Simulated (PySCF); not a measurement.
Compound: C3H9FN2.
Geometry (GFN2-xTB, Å), atoms numbered from 1 in this order:
```
atom  x, y, z in Å
N1    -1.665    0.170    0.495
C2    -0.937    0.694   -0.647
C3     0.132   -0.303   -1.100
F4    -0.505   -1.390   -1.678
C5     1.028   -0.815    0.040
N6     1.891    0.185    0.629
H7    -2.094   -0.716    0.246
H8    -2.404    0.808    0.767
H9    -0.447    1.626   -0.347
H10   -1.577    0.915   -1.519
H11    0.739    0.144   -1.900
H12    0.390   -1.221    0.827
H13    1.653   -1.620   -0.358
H14    2.453    0.641   -0.083
H15    1.338    0.891    1.101
```

Computed geometry: GFN2-xTB, gas phase.

Masses are those of the commonest isotopes; rigid-rotor values at the optimised geometry. The values belong to one conformer with, in the numbering `[NH2:1][CH2:2][CH:3]([F:4])[CH2:5][NH2:6]`, H–N1–C2–C3 -58° and -177°, N1–C2–C3–F4 71°, C2–C3–C5–N6 -67°, C3–C5–N6–H -54° and 66°.

Give the principal moments of inertia and the rotational constants in MHz.

Ia = 122.05, Ib = 176.22, Ic = 246.02 u·Å²; 505379 MHz·u·Å²/I gives A = 4141, B = 2868, C = 2054 MHz.

What kind of rotor is it?

An asymmetric top; Ray's κ = -0.220.

What does the inertial defect say?

Not planar: Δ = Ic − Ia − Ib = -52.26 u·Å². For a rigid frame Δ = −2 Σ m c², so Σ m c² = 26.13 u·Å² lies off the ab plane: 10.37 from hydrogen and 15.76 from heavier atoms. The atom farthest from that plane is 1.41 Å away.

Where do the levels up to J = 4 lie, in cm⁻¹?

Above 0(0,0):
J = 1: 1(0,1) 0.1642, 1(1,1) 0.2066, 1(1,0) 0.2338
J = 2: 2(0,2) 0.4831, 2(1,2) 0.5079, 2(1,1) 0.5893, 2(2,1) 0.7166, 2(2,0) 0.7261
J = 3: 3(0,3) 0.9435, 3(1,3) 0.9545, 3(1,2) 1.1152, 3(2,2) 1.2092, 3(2,1) 1.2508, 3(3,1) 1.4945, 3(3,0) 1.4967
J = 4: 4(0,4) 1.5389, 4(1,4) 1.5429, 4(1,3) 1.8000, 4(2,3) 1.8584, 4(2,2) 1.9609, 4(3,2) 2.1653, 4(3,1) 2.1796, 4(4,1) 2.5458, 4(4,0) 2.5462
Those of J = 1 are B + C, A + C and A + B.

Estimate the classical rotational partition function at 50 K, 200 K and 500 K.

Point group C1, symmetry number σ = 1; q = (√π/σ)·√((kT/h)³/(ABC)), k/h = 20836.6 MHz/K: 12100 at 50 K, 96500 at 200 K, 382000 at 500 K.

Not checked by GFN2-xTB frequencies. Zero-point vibration and centrifugal distortion are left out.

Run time: the B3LYP/pcJ-1 indirect spin-spin coupling run behind this (15 atoms in its input) needed 50 s on one thread of Intel Xeon Platinum 8488C, with a peak memory of 0.94 GiB. The host was shared with other jobs, which can slow a run.
